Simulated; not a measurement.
## Other spins and charges of BGePH, doublet at one geometry

Geometry (PBE0/def2-TZVP stationary point for this spin, not checked as a minimum):

```yaml
atoms:
  - { symbol: B, position_ang: [0.0000, -1.2470, -0.8059] }
  - { symbol: Ge, position_ang: [0.0000, 0.0332, 0.7858] }
  - { symbol: P, position_ang: [0.0000, 0.3055, -1.5900] }
  - { symbol: H, position_ang: [0.0000, 1.5966, 0.8713] }
```

Basis cc-pVDZ. Correlated methods freeze the noble-gas cores and the filled d shells of p-block atoms. R marks a restricted (for open shells ROHF) determinant, U an unrestricted one. No spin–orbit coupling is included, and no scalar relativity.

Gaps are energies of the second state less the first, at fixed atoms, for a selection of the levels run; each method lands on the state that its own search finds for that charge and spin.

Unrestricted rows (U, and Kohn–Sham where it breaks symmetry) aren't spin-pure: their determinants' ⟨S²⟩ exceeds S(S+1) by up to 0.21, so they mix in states of higher spin. For open shells CISD is restricted-active-space CI with the open shells as a complete middle space. A value is left out where its run failed or describes another state than the reference as far as symmetry and spin tell, or, spin-broken singlets apart, can't be checked.

Removing an electron, to the triplet: 9.073 eV at UCCSDT(Q).

```csv
level,gap (eV),error (meV),⟨S²⟩ where 0.1 over S(S+1) (first / second)
UHF,8.165,-908,0.96 / 2.12
UMP2,9.050,-23,0.96 / 2.12
CISD,8.824,-249,– / –
UCCSD,9.005,-68,0.96 / 2.12
UCCSD(T),9.071,-2,0.96 / 2.12
BCCD(T),9.081,8,– / –
UCCSDT,9.064,-9,0.96 / 2.12
PBE,9.300,227,– / –
r2SCAN,9.329,256,– / –
PBE0,9.290,217,– / –
B3LYP,9.319,246,– / –
BHLYP,9.127,54,– / –
CAM-B3LYP,9.284,211,– / –
wB97M-V,9.244,171,– / –
B2PLYP,9.213,140,– / –
RPA-PBE,9.206,133,– / –
```

Quartet less doublet: 2.390 eV at UCCSDT(Q).

```
   level  gap (eV)  error (meV)  ⟨S²⟩ where 0.1 over S(S+1) (first / second)
     UHF     1.735         -655                                     0.96 / –
    UMP2     2.375          -15                                     0.96 / –
    CISD     2.183         -207                                        – / –
   UCCSD     2.305          -85                                     0.96 / –
UCCSD(T)     2.383           -7                                     0.96 / –
 BCCD(T)     2.402           12                                        – / –
  UCCSDT     2.376          -14                                     0.96 / –
     PBE     2.486           96                                        – / –
  r2SCAN     2.322          -68                                        – / –
    PBE0     2.373          -17                                        – / –
   B3LYP     2.521          131                                        – / –
   BHLYP     2.374          -16                                        – / –
 wB97M-V     2.478           88                                        – / –
  B2PLYP     2.528          138                                        – / –
 RPA-PBE     2.458           68                                        – / –
```

In so small a basis the reference is far from its limit while semilocal and hybrid functionals are nearer theirs (RPA and double hybrids share part of the reference's basis error), so the functionals' errors here hold much of the reference's basis and frozen-core error, which can add to them or hide them.

Full CI isn't at hand for all of this; UCCSDT(Q) serves as the reference, and is uncertain by the last step of the cluster series or more. The frozen core follows each run's orbitals, which can shift R against U totals by a few meV for light atoms and by up to 0.1 eV past Ca.

Time and hardware: 107 timed runs behind this (inputs of 4 atoms) took 4.5 s to 5.6 min of wall time each (median 31 s), on one thread of Intel Xeon at 2.5 GHz. For example: B3LYP/cc-pVDZ (6 runs), 8 to 20 s each; BHLYP/cc-pVDZ (5 runs), 8.5 to 21 s each; CAM-B3LYP/cc-pVDZ (3 runs), 11 to 26 s each; r2SCAN/cc-pVDZ (6 runs), 13 to 55 s each; BCCD(T)/cc-pVDZ (6 runs), 9 to 88 s each; CCSDT(Q)/cc-pVDZ (12 runs), 41 s to 5.6 min each. Launch command: `dft run in.yaml --threads 1 --pin off --events-out ev --progress --plain --max-ram 2393MiB`. The times give a sense of scale, and aren't a controlled comparison. The hosts were shared, so the times are rough. The program was a development build.
